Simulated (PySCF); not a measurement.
One formula, C3H2ClF, several structures.

PySCF, B3LYP/def2-SVPD, density fitting, gas phase; each molecule at its own PBE0-D3(BJ)/def2-SVP geometry, one conformer. Singlet excitations by full TDDFT with frozen cores, triplets by Tamm–Dancoff TDDFT and ionisation energies by ΔSCF, from the lowest of the holes tried. 

Reference: `FC1=C[C@H]1Cl`, with HOMO energy -8.03 eV, LUMO energy -0.63 eV, lowest singlet excitation 6.30 eV, lowest triplet excitation 4.77 eV, mean polarisability 49.1 au, dipole moment 2.40 D and vertical ionisation energy 10.47 eV.

Changes against it:

| molecule | Δ electronic energy (kcal/mol) | Δ HOMO energy (eV) | Δ LUMO energy (eV) | Δ lowest singlet excitation (eV) | Δ lowest triplet excitation (eV) | Δ mean polarisability (au) | Δ dipole moment (D) | Δ vertical ionisation energy (eV) |
| --- | --- | --- | --- | --- | --- | --- | --- | --- |
| F[C@@H]1C=C1Cl | -5.8 | +0.01 | -0.25 | -0.17 | -0.17 | 0.0 | -0.38 | -0.01 |
| C=C=C(F)Cl | -15.6 | +0.79 | -0.84 | -1.96 | -0.81 | +6.6 | -0.37 | -0.86 |
| C#C[C@H](F)Cl | -12.1 | -0.38 | -0.37 | -0.22 | +0.25 | +1.9 | -0.32 | +0.43 |

Rows whose labels were lost:

```csv
row,Δ electronic energy (kcal/mol),Δ HOMO energy (eV),Δ LUMO energy (eV),Δ lowest singlet excitation (eV),Δ lowest triplet excitation (eV),Δ mean polarisability (au),Δ dipole moment (D),Δ vertical ionisation energy (eV)
P,-7.0,-0.03,-0.59,-0.68,-0.01,-1.3,+0.67,+0.13
Q,+7.2,+0.98,+0.50,-0.48,-0.36,+0.6,-1.58,-0.96
```

Problem. Which row belongs to which of `FC1(Cl)C=C1` and `FC1=C(Cl)C1`?

Solution. P = `FC1(Cl)C=C1` and Q = `FC1=C(Cl)C1`. P and Q are told apart most clearly by the dipole moment (+0.67 against -1.58 D).

Run times: 6 timed runs behind this (TDDFT B3LYP/def2-SVPD; inputs of 7 atoms) needed 9.8 to 56 s of wall time each (median 38 s), on one thread (processor not recorded).
